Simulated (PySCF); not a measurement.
# RPA/STO-3G run of Cl2HSi (SMILES Cl[SiH]Cl)

Aim: the vertical ionisation energy of Cl2HSi at RPA/STO-3G, from 2 runs. Input form: a Python script.

The results are computed with PySCF 2.14.0.

## 1. The system as given

Cl2HSi has 4 atoms, charge 0, and is taken as a doublet. As SMILES, `Cl[SiH]Cl`. The coordinates come from a PBE0-D4/def2-TZVP relaxation.

Bond lengths: Cl1–Si2 2.047 Å, Si2–Cl3 2.047 Å, Si2–H4 1.488 Å. Angles: Cl1–Si2–Cl3 110.2°, Cl1–Si2–H4 108.0°, Cl3–Si2–H4 108.0°.

## 2. The energy at RPA/STO-3G

start.xyz reads:

```xyz
4

Cl    -1.646600     0.177800     0.889400
Si     0.187600    -0.414200     0.200000
Cl     0.250900    -0.281300    -1.841700
H      1.208200     0.517700     0.752400
```

calc.py reads:

```python
from pyscf import gto
from pyscf.gw.urpa import URPA

mol = gto.M(
    atom='start.xyz',
    spin=1,
    max_memory=1860,
    verbose=3,
    charge=0,
    basis='sto-3g',
)

mf = mol.UHF()
mf.conv_tol = 1e-10
mf.kernel()
if not mf.converged:
    mf = mf.newton().run(mf.mo_coeff, mf.mo_occ)

rpa = URPA(mf, frozen=15)
rpa.kernel()
e_exx = mf.e_tot
energy = e_exx + rpa.e_corr
print('E = %.10f Eh' % energy)
```

On the command line:

```console
$ OMP_NUM_THREADS=1 python calc.py
```

Log:

```text
converged SCF energy = -1195.40515167978  <S^2> = 0.75186906  2S+1 = 2.0018682
E(URPA) = -1194.93509648242  E_corr = -0.0526493890675262  E_hf = -1194.88244709335
E = -1195.4578010688 Eh
```

It took 0.84 s on 1 thread of Arm Neoverse V1, shared host; peak memory 0.12 GiB.

## 3. The singlet cation

input.py reads:

```python
from pyscf import gto
from pyscf.gw.rpa import RPA

mol = gto.M(
    atom='Cl -1.646600 0.177800 0.889400; Si 0.187600 -0.414200 0.200000; Cl 0.250900 -0.281300 -1.841700; H 1.208200 0.517700 0.752400',
    charge=1,
    basis='sto-3g',
    max_memory=1860,
    verbose=3,
)

hf = mol.RHF()
hf.conv_tol = 1e-10
hf.kernel()
if not hf.converged:
    hf = hf.newton().run(hf.mo_coeff, hf.mo_occ)

rpa = RPA(hf, frozen=15)
rpa.kernel()
e_exx = hf.e_tot
e_tot = e_exx + rpa.e_corr
print('E(%s) = %.9f' % ('RPA', e_tot))
```

On the command line:

```console
$ OMP_NUM_THREADS=1 python input.py
```

Log:

```text
converged SCF energy = -1195.12242536153
E(RPA) = -1194.6830673746  E_corr = -0.0773772466094143  E_hf = -1194.60569012799
E(RPA) = -1195.199802608
```

Run time: 0.8 s. Hardware: 1 thread of Arm Neoverse V1, shared host; peak memory 0.12 GiB.

## 4. Outcome

At RPA/STO-3G, 15 core orbitals frozen:

| quantity | value |
| --- | --- |
| doublet Cl2HSi: total energy | -1195.45780 Eh |
| doublet Cl2HSi: dipole moment (Hartree–Fock density) | 3.21 D |
| doublet Cl2HSi: HOMO energy (Hartree–Fock orbitals) (highest over α and β) | -8.19 eV |
| doublet Cl2HSi: LUMO energy (Hartree–Fock orbitals) (lowest over α and β) | 3.44 eV |
| doublet Cl2HSi: RPA correlation energy (valence) | -52.6 mEh |
| doublet Cl2HSi: ⟨S²⟩ | 0.752 |
| singlet cation: total energy | -1195.19980 Eh |
| singlet cation: HOMO energy (Hartree–Fock orbitals) | -17.88 eV |
| singlet cation: LUMO energy (Hartree–Fock orbitals) | -6.91 eV |
| singlet cation: HOMO–LUMO gap (Hartree–Fock orbitals) | 10.97 eV |
| singlet cation: RPA correlation energy (valence) | -77.4 mEh |
| vertical ionisation energy (to the singlet cation) | 7.020 eV |

The vertical ionisation energy comes to 7.02 eV (677 kJ/mol). Mulliken charges (singlet cation) of the mean-field density run from -0.09 on Cl1 to +1.12 on Si2.
